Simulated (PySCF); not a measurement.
# C₅H₅F: core binding energies at several levels of theory, part 2 of 4

PySCF 2.14.0. Atoms count from 0. Earlier steps stand in the parts before.

## (5) Core-electron binding energies: PBE0, X2C

The job: settings as JSON, then the geometry in Å.

```
{"job": {"kind": "xps", "xc": "PBE0"}, "charge": 0, "multiplicity": 1}
F      2.573626     0.245194    -0.050173
C      1.257394     0.098507    -0.023829
C      0.572728    -1.060966    -0.046342
C     -0.880410    -0.712920    -0.004623
C     -0.902790     0.784035     0.048301
C      0.362442     1.249566     0.035403
H      0.989518    -2.065548    -0.087883
H     -1.395441    -1.155979     0.868048
H     -1.423244    -1.086782    -0.893266
H     -1.815280     1.379709     0.089237
H      0.695819     2.287498     0.060858
```

Method: delta-SCF UKS PBE0, pcX-2 on the ionised atom, pcseg-1 elsewhere, spin-free X2C.

What it wrote:

```text
ground state, core basis on atom 0 (F), 140 functions
  cycle   1  E = -293.13492647  |g| = 4.79e-01
  cycle   2  E = -293.11605090  |g| = 6.05e-01
  cycle   3  E = -293.17709304  |g| = 7.03e-02
  cycle   4  E = -293.17799358  |g| = 3.58e-02
  cycle   5  E = -293.17831648  |g| = 9.31e-03
  cycle   6  E = -293.17833201  |g| = 3.59e-03
  cycle   7  E = -293.17833518  |g| = 3.52e-04
  E(ground) = -293.17801471 Eh
hole in F 1s of atom 0
  cycle   1  E = -266.83551409  |g| = 2.60e+00
  cycle   2  E = -266.80815049  |g| = 2.07e+00
  cycle   3  E = -267.64174332  |g| = 4.61e-01
  cycle   4  E = -267.66003120  |g| = 3.94e-01
  cycle   5  E = -267.73903214  |g| = 3.78e-02
  cycle   6  E = -267.73956578  |g| = 1.91e-02
  cycle   7  E = -267.73974723  |g| = 3.44e-03
  cycle   8  E = -267.73975213  |g| = 1.42e-03
  cycle   9  E = -267.73975337  |g| = 4.22e-04
  E(ion) = -267.73945410 Eh   <S^2> = 0.7553   hole on atom = 1.000   binding energy = 692.218 eV
ground state, core basis on atom 1 (C), 140 functions
  cycle   1  E = -293.13362739  |g| = 9.84e-02
  cycle   2  E = -293.13234106  |g| = 1.19e-01
  cycle   3  E = -293.13462282  |g| = 1.56e-02
  cycle   4  E = -293.13465450  |g| = 7.13e-03
  cycle   5  E = -293.13466729  |g| = 5.00e-04
  E(ground) = -293.13424313 Eh
hole in C 1s of atom 1
  cycle   1  E = -281.83147951  |g| = 1.52e+00
  cycle   2  E = -281.04068945  |g| = 1.96e+00
  cycle   3  E = -282.32079394  |g| = 4.07e-01
  cycle   4  E = -282.36865827  |g| = 2.25e-01
  cycle   5  E = -282.39163108  |g| = 5.60e-02
  cycle   6  E = -282.39295928  |g| = 1.82e-02
  cycle   7  E = -282.39315305  |g| = 5.45e-03
  cycle   8  E = -282.39322279  |g| = 3.86e-03
  cycle   9  E = -282.39327503  |g| = 2.18e-03
  cycle  10  E = -282.39330950  |g| = 1.07e-03
  cycle  11  E = -282.39331251  |g| = 7.74e-04
  cycle  12  E = -282.39331368  |g| = 2.75e-04
  E(ion) = -282.39278732 Eh   <S^2> = 0.7955   hole on atom = 1.000   binding energy = 292.290 eV
ground state, core basis on atom 2 (C), 140 functions
  cycle   1  E = -293.13003301  |g| = 6.32e-02
  cycle   2  E = -293.12973530  |g| = 4.37e-02
  cycle   3  E = -293.12993631  |g| = 3.24e-02
  cycle   4  E = -293.13020170  |g| = 3.96e-03
  cycle   5  E = -293.13020581  |g| = 4.41e-04
  E(ground) = -293.12978959 Eh
hole in C 1s of atom 2
  cycle   1  E = -281.90928381  |g| = 1.52e+00
  cycle   2  E = -281.29034614  |g| = 1.80e+00
  cycle   3  E = -282.42368599  |g| = 3.62e-01
  cycle   4  E = -282.46496715  |g| = 2.07e-01
  cycle   5  E = -282.48279802  |g| = 5.20e-02
  cycle   6  E = -282.48388242  |g| = 1.68e-02
  cycle   7  E = -282.48404730  |g| = 4.06e-03
  cycle   8  E = -282.48406695  |g| = 2.78e-03
  cycle   9  E = -282.48407567  |g| = 1.39e-03
  cycle  10  E = -282.48408068  |g| = 6.54e-04
  cycle  11  E = -282.48408163  |g| = 3.13e-04
  E(ion) = -282.48354356 Eh   <S^2> = 0.7735   hole on atom = 1.000   binding energy = 289.699 eV
ground state, core basis on atom 3 (C), 140 functions
  cycle   1  E = -293.12766619  |g| = 6.00e-02
  cycle   2  E = -293.12759037  |g| = 2.58e-02
  cycle   3  E = -293.12757862  |g| = 2.64e-02
  cycle   4  E = -293.12775359  |g| = 4.34e-03
  cycle   5  E = -293.12775813  |g| = 1.75e-04
  E(ground) = -293.12759512 Eh
hole in C 1s of atom 3
  cycle   1  E = -281.88699299  |g| = 1.52e+00
  cycle   2  E = -281.43041813  |g| = 1.67e+00
  cycle   3  E = -282.38472237  |g| = 3.41e-01
  cycle   4  E = -282.41082971  |g| = 2.35e-01
  cycle   5  E = -282.43868146  |g| = 2.99e-02
  cycle   6  E = -282.43907448  |g| = 8.70e-03
  cycle   7  E = -282.43910435  |g| = 3.19e-03
  cycle   8  E = -282.43910996  |g| = 1.63e-03
  cycle   9  E = -282.43911208  |g| = 6.97e-04
  cycle  10  E = -282.43911305  |g| = 3.58e-04
  E(ion) = -282.43895623 Eh   <S^2> = 0.7625   hole on atom = 1.000   binding energy = 290.853 eV
ground state, core basis on atom 4 (C), 140 functions
  cycle   1  E = -293.12922145  |g| = 6.03e-02
  cycle   2  E = -293.12912271  |g| = 2.74e-02
  cycle   3  E = -293.12910770  |g| = 2.83e-02
  cycle   4  E = -293.12931169  |g| = 3.83e-03
  cycle   5  E = -293.12931541  |g| = 2.53e-04
  E(ground) = -293.12922750 Eh
hole in C 1s of atom 4
  cycle   1  E = -281.89390399  |g| = 1.52e+00
  cycle   2  E = -281.11782047  |g| = 1.88e+00
  cycle   3  E = -282.38320600  |g| = 4.11e-01
  cycle   4  E = -282.42997008  |g| = 2.69e-01
  cycle   5  E = -282.46918103  |g| = 7.77e-02
  cycle   6  E = -282.47193527  |g| = 1.97e-02
  cycle   7  E = -282.47216211  |g| = 5.13e-03
  cycle   8  E = -282.47220602  |g| = 2.88e-03
  cycle   9  E = -282.47222909  |g| = 2.09e-03
  cycle  10  E = -282.47224586  |g| = 8.79e-04
  cycle  11  E = -282.47224839  |g| = 5.58e-04
  cycle  12  E = -282.47224890  |g| = 2.29e-04
  E(ion) = -282.47223506 Eh   <S^2> = 0.7868   hole on atom = 1.000   binding energy = 289.992 eV
ground state, core basis on atom 5 (C), 140 functions
  cycle   1  E = -293.12981834  |g| = 6.14e-02
  cycle   2  E = -293.12957734  |g| = 3.79e-02
  cycle   3  E = -293.12964586  |g| = 3.40e-02
  cycle   4  E = -293.12994423  |g| = 1.75e-03
  cycle   5  E = -293.12994423  |g| = 3.82e-04
  E(ground) = -293.12967829 Eh
hole in C 1s of atom 5
  cycle   1  E = -281.89640174  |g| = 1.52e+00
  cycle   2  E = -281.29308859  |g| = 1.78e+00
  cycle   3  E = -282.39436860  |g| = 3.79e-01
  cycle   4  E = -282.43663930  |g| = 2.25e-01
  cycle   5  E = -282.46079228  |g| = 4.84e-02
  cycle   6  E = -282.46177678  |g| = 1.58e-02
  cycle   7  E = -282.46191110  |g| = 5.64e-03
  cycle   8  E = -282.46196032  |g| = 3.68e-03
  cycle   9  E = -282.46199862  |g| = 2.04e-03
  cycle  10  E = -282.46202818  |g| = 1.47e-03
  cycle  11  E = -282.46203283  |g| = 6.30e-04
  cycle  12  E = -282.46203439  |g| = 2.71e-04
  E(ion) = -282.46175586 Eh   <S^2> = 0.7868   hole on atom = 1.000   binding energy = 290.289 eV
```

Wall time 31 s (1 thread of Arm Neoverse V2, shared host); peak memory 0.54 GiB.

Binding energies by hole, beside the orbital energy of the ground state; the difference holds orbital relaxation and, for a density functional, its self-interaction error:

```
     hole  stands for                      environment  ΔSCF (eV)  −ε (eV)   ⟨S²⟩
F1s on F0          F0                 vinylic fluorine     692.22    675.0  0.755
C1s on C1          C1  fully substituted alkene carbon     292.29    280.6  0.796
C1s on C2          C2                        alkene CH     289.70    278.4  0.774
C1s on C3          C3                  allylic sp3 CH2     290.85    278.9  0.762
C1s on C4          C4                        alkene CH     289.99    278.7  0.787
C1s on C5          C5                        alkene CH     290.29    278.7  0.787
```

## (6) X-ray photoelectron lines: PBE, X2C

The job, as its differences from that of step 5:

```diff
@@ -1,2 +1,2 @@
-{"job": {"kind": "xps", "xc": "PBE0"}, "charge": 0, "multiplicity": 1}
+{"job": {"kind": "xps", "xc": "PBE"}, "charge": 0, "multiplicity": 1}
 F      2.573626     0.245194    -0.050173
```

Method: delta-SCF UKS PBE, pcX-2 on the ionised atom, pcseg-1 elsewhere, spin-free X2C.

What it wrote:

```text
ground state, core basis on atom 0 (F), 140 functions
  cycle   1  E = -293.09514962  |g| = 5.69e-01
  cycle   2  E = -292.99788026  |g| = 8.97e-01
  cycle   3  E = -293.15838085  |g| = 1.50e-01
  cycle   4  E = -293.16374251  |g| = 6.26e-02
  cycle   5  E = -293.16470133  |g| = 1.99e-02
  cycle   6  E = -293.16477596  |g| = 5.03e-03
  cycle   7  E = -293.16478135  |g| = 1.93e-03
  cycle   8  E = -293.16478246  |g| = 5.88e-04
  cycle   9  E = -293.16478204  |g| = 2.40e-04
  E(ground) = -293.16436585 Eh
hole in F 1s of atom 0
  cycle   1  E = -266.82839230  |g| = 2.61e+00
  cycle   2  E = -264.88831771  |g| = 2.87e+00
  cycle   3  E = -266.85512785  |g| = 1.24e+00
  cycle   4  E = -267.57810722  |g| = 5.66e-01
  cycle   5  E = -267.66874991  |g| = 3.48e-01
  cycle   6  E = -267.73190393  |g| = 9.31e-02
  cycle   7  E = -267.73493241  |g| = 4.44e-02
  cycle   8  E = -267.73607296  |g| = 6.19e-03
  cycle   9  E = -267.73609172  |g| = 1.36e-03
  cycle  10  E = -267.73609273  |g| = 5.80e-04
  cycle  11  E = -267.73609263  |g| = 6.71e-05
  E(ion) = -267.73571666 Eh   <S^2> = 0.7543   hole on atom = 1.000   binding energy = 691.949 eV
ground state, core basis on atom 1 (C), 140 functions
  cycle   1  E = -293.11997502  |g| = 1.09e-01
  cycle   2  E = -293.11647560  |g| = 1.65e-01
  cycle   3  E = -293.12088048  |g| = 3.16e-02
  cycle   4  E = -293.12089231  |g| = 2.61e-02
  cycle   5  E = -293.12108057  |g| = 1.47e-03
  cycle   6  E = -293.12108217  |g| = 2.98e-04
  E(ground) = -293.12050792 Eh
hole in C 1s of atom 1
  cycle   1  E = -281.83680299  |g| = 1.53e+00
  cycle   2  E = -279.46747267  |g| = 2.63e+00
  cycle   3  E = -282.09433438  |g| = 7.89e-01
  cycle   4  E = -282.24388463  |g| = 6.01e-01
  cycle   5  E = -282.38405092  |g| = 1.65e-01
  cycle   6  E = -282.39183444  |g| = 1.08e-01
  cycle   7  E = -282.39801723  |g| = 2.96e-02
  cycle   8  E = -282.39831616  |g| = 1.64e-02
  cycle   9  E = -282.39845907  |g| = 4.00e-03
  cycle  10  E = -282.39846713  |g| = 9.88e-04
  cycle  11  E = -282.39846728  |g| = 2.97e-04
  E(ion) = -282.39776909 Eh   <S^2> = 0.7727   hole on atom = 1.000   binding energy = 291.781 eV
ground state, core basis on atom 2 (C), 140 functions
  cycle   1  E = -293.11667903  |g| = 7.84e-02
  cycle   2  E = -293.11541673  |g| = 7.68e-02
  cycle   3  E = -293.11578791  |g| = 6.43e-02
  cycle   4  E = -293.11686956  |g| = 1.66e-02
  cycle   5  E = -293.11692246  |g| = 1.44e-03
  cycle   6  E = -293.11692160  |g| = 7.09e-04
  cycle   7  E = -293.11692224  |g| = 2.61e-04
  E(ground) = -293.11639710 Eh
hole in C 1s of atom 2
  cycle   1  E = -281.91170236  |g| = 1.53e+00
  cycle   2  E = -280.57486106  |g| = 2.25e+00
  cycle   3  E = -282.35461676  |g| = 5.25e-01
  cycle   4  E = -282.38884948  |g| = 4.43e-01
  cycle   5  E = -282.47808212  |g| = 1.27e-01
  cycle   6  E = -282.48482655  |g| = 5.33e-02
  cycle   7  E = -282.48627239  |g| = 1.38e-02
  cycle   8  E = -282.48634785  |g| = 6.06e-03
  cycle   9  E = -282.48636436  |g| = 9.39e-04
  cycle  10  E = -282.48636553  |g| = 5.07e-04
  cycle  11  E = -282.48636479  |g| = 1.41e-04
  E(ion) = -282.48567144 Eh   <S^2> = 0.7664   hole on atom = 1.000   binding energy = 289.277 eV
ground state, core basis on atom 3 (C), 140 functions
  cycle   1  E = -293.11449979  |g| = 7.42e-02
  cycle   2  E = -293.11412392  |g| = 4.28e-02
  cycle   3  E = -293.11354191  |g| = 6.18e-02
  cycle   4  E = -293.11456623  |g| = 1.36e-02
  cycle   5  E = -293.11461270  |g| = 7.05e-04
  cycle   6  E = -293.11461277  |g| = 5.44e-04
  cycle   7  E = -293.11461219  |g| = 8.82e-05
  E(ground) = -293.11442556 Eh
hole in C 1s of atom 3
  cycle   1  E = -281.88737161  |g| = 1.53e+00
  cycle   2  E = -280.70725674  |g| = 2.16e+00
  cycle   3  E = -282.27802250  |g| = 5.70e-01
  cycle   4  E = -282.28530717  |g| = 5.40e-01
  cycle   5  E = -282.43906088  |g| = 6.76e-02
  cycle   6  E = -282.44096548  |g| = 2.36e-02
  cycle   7  E = -282.44116812  |g| = 8.98e-03
  cycle   8  E = -282.44119477  |g| = 3.82e-03
  cycle   9  E = -282.44120156  |g| = 1.30e-03
  cycle  10  E = -282.44120327  |g| = 6.05e-04
  cycle  11  E = -282.44120270  |g| = 1.24e-04
  E(ion) = -282.44102865 Eh   <S^2> = 0.7601   hole on atom = 1.000   binding energy = 290.438 eV
ground state, core basis on atom 4 (C), 140 functions
  cycle   1  E = -293.11595631  |g| = 7.48e-02
  cycle   2  E = -293.11536749  |g| = 5.12e-02
  cycle   3  E = -293.11471523  |g| = 6.99e-02
  cycle   4  E = -293.11605355  |g| = 1.07e-02
  cycle   5  E = -293.11608168  |g| = 1.04e-03
  cycle   6  E = -293.11608289  |g| = 4.91e-04
  E(ground) = -293.11599880 Eh
hole in C 1s of atom 4
  cycle   1  E = -281.89736469  |g| = 1.53e+00
  cycle   2  E = -280.24512678  |g| = 2.34e+00
  cycle   3  E = -282.27103602  |g| = 6.10e-01
  cycle   4  E = -282.27899998  |g| = 5.61e-01
  cycle   5  E = -282.45889257  |g| = 1.71e-01
  cycle   6  E = -282.47221278  |g| = 7.71e-02
  cycle   7  E = -282.47477118  |g| = 1.90e-02
  cycle   8  E = -282.47490248  |g| = 7.94e-03
  cycle   9  E = -282.47493744  |g| = 1.62e-03
  cycle  10  E = -282.47493859  |g| = 9.93e-04
  cycle  11  E = -282.47493932  |g| = 3.65e-04
  E(ion) = -282.47495909 Eh   <S^2> = 0.7724   hole on atom = 1.000   binding energy = 289.557 eV
ground state, core basis on atom 5 (C), 140 functions
  cycle   1  E = -293.11648111  |g| = 7.63e-02
  cycle   2  E = -293.11545272  |g| = 6.70e-02
  cycle   3  E = -293.11533736  |g| = 6.92e-02
  cycle   4  E = -293.11664744  |g| = 6.20e-03
  cycle   5  E = -293.11665789  |g| = 9.39e-04
  cycle   6  E = -293.11665840  |g| = 5.60e-04
  cycle   7  E = -293.11665761  |g| = 1.46e-04
  E(ground) = -293.11633243 Eh
hole in C 1s of atom 5
  cycle   1  E = -281.89917494  |g| = 1.53e+00
  cycle   2  E = -280.52729453  |g| = 2.25e+00
  cycle   3  E = -282.31428988  |g| = 5.46e-01
  cycle   4  E = -282.33082543  |g| = 4.88e-01
  cycle   5  E = -282.45093270  |g| = 1.69e-01
  cycle   6  E = -282.46314163  |g| = 6.80e-02
  cycle   7  E = -282.46528956  |g| = 1.73e-02
  cycle   8  E = -282.46543158  |g| = 7.78e-03
  cycle   9  E = -282.46546043  |g| = 2.88e-03
  cycle  10  E = -282.46546518  |g| = 8.50e-04
  cycle  11  E = -282.46546611  |g| = 4.02e-04
  E(ion) = -282.46512553 Eh   <S^2> = 0.7698   hole on atom = 1.000   binding energy = 289.834 eV
```

Wall time 16 s (1 thread of Arm Neoverse V2, shared host); peak memory 0.54 GiB.

The holes in one table. −ε is the ground-state orbital energy:

```
     hole  stands for                      environment  ΔSCF (eV)  −ε (eV)   ⟨S²⟩
F1s on F0          F0                 vinylic fluorine     691.95    661.0  0.754
C1s on C1          C1  fully substituted alkene carbon     291.78    271.2  0.773
C1s on C2          C2                        alkene CH     289.28    269.0  0.766
C1s on C3          C3                  allylic sp3 CH2     290.44    269.6  0.760
C1s on C4          C4                        alkene CH     289.56    269.4  0.772
C1s on C5          C5                        alkene CH     289.83    269.4  0.770
```

## (7) X-ray photoelectron lines: HF, X2C

The job, as its differences from that of step 6:

```diff
@@ -1,2 +1,2 @@
-{"job": {"kind": "xps", "xc": "PBE"}, "charge": 0, "multiplicity": 1}
+{"job": {"kind": "xps", "xc": "HF"}, "charge": 0, "multiplicity": 1}
 F      2.573626     0.245194    -0.050173
```

Method: delta-SCF UKS HF, pcX-2 on the ionised atom, pcseg-1 elsewhere, spin-free X2C.

What it wrote:

```text
ground state, core basis on atom 0 (F), 140 functions
  cycle   1  E = -291.69734156  |g| = 5.76e-01
  cycle   2  E = -291.77309913  |g| = 2.97e-01
  cycle   3  E = -291.78845602  |g| = 7.62e-02
  cycle   4  E = -291.79015378  |g| = 1.46e-02
  cycle   5  E = -291.79023449  |g| = 4.56e-03
  cycle   6  E = -291.79024573  |g| = 1.64e-03
  cycle   7  E = -291.79024755  |g| = 4.81e-04
  E(ground) = -291.79024755 Eh
hole in F 1s of atom 0
  cycle   1  E = -265.45396877  |g| = 2.56e+00
  cycle   2  E = -266.11937274  |g| = 1.17e+00
  cycle   3  E = -266.34702402  |g| = 9.24e-02
  cycle   4  E = -266.34961312  |g| = 3.08e-02
  cycle   5  E = -266.35006952  |g| = 1.21e-02
  cycle   6  E = -266.35021094  |g| = 4.77e-03
  cycle   7  E = -266.35023371  |g| = 1.84e-03
  cycle   8  E = -266.35024029  |g| = 1.19e-03
  cycle   9  E = -266.35024584  |g| = 1.16e-03
  cycle  10  E = -266.35024752  |g| = 1.17e-03
  cycle  11  E = -266.35024181  |g| = 1.11e-03
  cycle  12  E = -266.35021172  |g| = 7.90e-04
  cycle  13  E = -266.35020490  |g| = 6.41e-04
  cycle  14  E = -266.35020488  |g| = 5.20e-04
  cycle  15  E = -266.35020617  |g| = 3.74e-04
  E(ion) = -266.35020617 Eh   <S^2> = 0.7624   hole on atom = 1.000   binding energy = 692.259 eV
ground state, core basis on atom 1 (C), 140 functions
  cycle   1  E = -291.74369370  |g| = 6.32e-02
  cycle   2  E = -291.74413494  |g| = 3.75e-02
  cycle   3  E = -291.74435402  |g| = 3.82e-03
  cycle   4  E = -291.74435947  |g| = 8.96e-04
  cycle   5  E = -291.74435991  |g| = 3.89e-04
  E(ground) = -291.74435991 Eh
hole in C 1s of atom 1
  cycle   1  E = -280.41663147  |g| = 1.50e+00
  cycle   2  E = -280.67579828  |g| = 9.61e-01
  cycle   3  E = -280.97161744  |g| = 1.61e-01
  cycle   4  E = -280.98350217  |g| = 4.92e-02
  cycle   5  E = -280.98541176  |g| = 2.66e-02
  cycle   6  E = -280.98721773  |g| = 2.01e-02
  cycle   7  E = -280.98896688  |g| = 1.73e-02
  cycle   8  E = -280.99072509  |g| = 1.58e-02
  cycle   9  E = -280.99305375  |g| = 1.25e-02
  cycle  10  E = -280.99482499  |g| = 9.97e-03
  cycle  11  E = -280.99529423  |g| = 9.08e-03
  cycle  12  E = -280.99598292  |g| = 7.15e-03
  cycle  13  E = -280.99648596  |g| = 5.11e-03
  cycle  14  E = -280.99676522  |g| = 2.28e-03
  cycle  15  E = -280.99677369  |g| = 1.15e-03
  cycle  16  E = -280.99677629  |g| = 4.92e-04
  E(ion) = -280.99677629 Eh   <S^2> = 1.3064   hole on atom = 1.000   binding energy = 292.457 eV
ground state, core basis on atom 2 (C), 140 functions
  cycle   1  E = -291.73916311  |g| = 3.13e-02
  cycle   2  E = -291.73929851  |g| = 9.57e-03
  cycle   3  E = -291.73931783  |g| = 4.75e-03
  cycle   4  E = -291.73932342  |g| = 6.65e-04
  cycle   5  E = -291.73932365  |g| = 2.57e-04
  E(ground) = -291.73932365 Eh
hole in C 1s of atom 2
  cycle   1  E = -280.50459290  |g| = 1.50e+00
  cycle   2  E = -280.80212168  |g| = 9.04e-01
  cycle   3  E = -281.07500633  |g| = 1.27e-01
  cycle   4  E = -281.08345041  |g| = 3.76e-02
  cycle   5  E = -281.08471650  |g| = 2.14e-02
  cycle   6  E = -281.08577162  |g| = 1.23e-02
  cycle   7  E = -281.08621841  |g| = 8.37e-03
  cycle   8  E = -281.08648721  |g| = 6.55e-03
  cycle   9  E = -281.08678540  |g| = 4.55e-03
  cycle  10  E = -281.08696647  |g| = 3.71e-03
  cycle  11  E = -281.08707919  |g| = 3.32e-03
  cycle  12  E = -281.08721007  |g| = 2.67e-03
  cycle  13  E = -281.08736090  |g| = 1.50e-03
  cycle  14  E = -281.08739666  |g| = 6.10e-04
  cycle  15  E = -281.08739809  |g| = 2.32e-04
  E(ion) = -281.08739809 Eh   <S^2> = 0.9284   hole on atom = 1.000   binding energy = 289.854 eV
ground state, core basis on atom 3 (C), 140 functions
  cycle   1  E = -291.73650085  |g| = 2.85e-02
  cycle   2  E = -291.73660817  |g| = 6.41e-03
  cycle   3  E = -291.73661826  |g| = 3.16e-03
  cycle   4  E = -291.73662089  |g| = 5.78e-04
  cycle   5  E = -291.73662105  |g| = 2.08e-04
  E(ground) = -291.73662105 Eh
hole in C 1s of atom 3
  cycle   1  E = -280.48428056  |g| = 1.50e+00
  cycle   2  E = -280.82259494  |g| = 7.88e-01
  cycle   3  E = -281.02904923  |g| = 1.19e-01
  cycle   4  E = -281.03507822  |g| = 3.16e-02
  cycle   5  E = -281.03573201  |g| = 1.62e-02
  cycle   6  E = -281.03615016  |g| = 9.15e-03
  cycle   7  E = -281.03636999  |g| = 3.40e-03
  cycle   8  E = -281.03639867  |g| = 2.01e-03
  cycle   9  E = -281.03641084  |g| = 1.61e-03
  cycle  10  E = -281.03642357  |g| = 1.38e-03
  cycle  11  E = -281.03644351  |g| = 1.01e-03
  cycle  12  E = -281.03645944  |g| = 5.73e-04
  cycle  13  E = -281.03646332  |g| = 4.55e-04
  E(ion) = -281.03646332 Eh   <S^2> = 0.7904   hole on atom = 1.000   binding energy = 291.166 eV
ground state, core basis on atom 4 (C), 140 functions
  cycle   1  E = -291.73823756  |g| = 2.86e-02
  cycle   2  E = -291.73833860  |g| = 5.98e-03
  cycle   3  E = -291.73834742  |g| = 2.97e-03
  cycle   4  E = -291.73834976  |g| = 4.80e-04
  E(ground) = -291.73834976 Eh
hole in C 1s of atom 4
  cycle   1  E = -280.48506669  |g| = 1.50e+00
  cycle   2  E = -280.75693697  |g| = 9.48e-01
  cycle   3  E = -281.05965598  |g| = 1.30e-01
  cycle   4  E = -281.06939104  |g| = 3.95e-02
  cycle   5  E = -281.07102827  |g| = 2.36e-02
  cycle   6  E = -281.07249996  |g| = 1.57e-02
  cycle   7  E = -281.07340503  |g| = 1.24e-02
  cycle   8  E = -281.07403226  |g| = 1.09e-02
  cycle   9  E = -281.07507874  |g| = 9.34e-03
  cycle  10  E = -281.07610553  |g| = 8.21e-03
  cycle  11  E = -281.07711923  |g| = 6.28e-03
  cycle  12  E = -281.07776395  |g| = 2.55e-03
  cycle  13  E = -281.07777016  |g| = 1.46e-03
  cycle  14  E = -281.07778626  |g| = 4.68e-04
  E(ion) = -281.07778626 Eh   <S^2> = 1.1761   hole on atom = 1.000   binding energy = 290.089 eV
ground state, core basis on atom 5 (C), 140 functions
  cycle   1  E = -291.73861838  |g| = 2.94e-02
  cycle   2  E = -291.73873319  |g| = 8.06e-03
  cycle   3  E = -291.73874708  |g| = 4.39e-03
  cycle   4  E = -291.73875184  |g| = 4.65e-04
  E(ground) = -291.73875184 Eh
hole in C 1s of atom 5
  cycle   1  E = -280.48864720  |g| = 1.50e+00
  cycle   2  E = -280.78646849  |g| = 8.83e-01
  cycle   3  E = -281.04743386  |g| = 1.38e-01
  cycle   4  E = -281.05643560  |g| = 4.30e-02
  cycle   5  E = -281.05781705  |g| = 2.22e-02
  cycle   6  E = -281.05910998  |g| = 1.58e-02
  cycle   7  E = -281.06020634  |g| = 1.27e-02
  cycle   8  E = -281.06112381  |g| = 1.14e-02
  cycle   9  E = -281.06222513  |g| = 9.63e-03
  cycle  10  E = -281.06318562  |g| = 8.86e-03
  cycle  11  E = -281.06367534  |g| = 8.30e-03
  cycle  12  E = -281.06442749  |g| = 7.45e-03
  cycle  13  E = -281.06563116  |g| = 3.19e-03
  cycle  14  E = -281.06557673  |g| = 2.76e-03
  cycle  15  E = -281.06565889  |g| = 6.83e-04
  cycle  16  E = -281.06565960  |g| = 3.58e-04
  E(ion) = -281.06565960 Eh   <S^2> = 1.2317   hole on atom = 1.000   binding energy = 290.430 eV
```

Run time: 19 s. Hardware: 1 thread of Arm Neoverse V2, shared host; peak memory 0.54 GiB.

The holes in one table. −ε is the ground-state orbital energy:

```
     hole  stands for                      environment          ΔSCF (eV)  −ε (eV)   ⟨S²⟩
F1s on F0          F0                 vinylic fluorine             692.26    716.6  0.762
C1s on C1          C1  fully substituted alkene carbon  292.46 (doubtful)    308.2  1.306
C1s on C2          C2                        alkene CH  289.85 (doubtful)    305.7  0.928
C1s on C3          C3                  allylic sp3 CH2             291.17    306.2  0.790
C1s on C4          C4                        alkene CH  290.09 (doubtful)    306.2  1.176
C1s on C5          C5                        alkene CH  290.43 (doubtful)    306.1  1.232
```

Doubtful: the ion did not converge, its hole moved, or its ⟨S²⟩ is well above 0.75.

(Continued in part 3 of 4.)
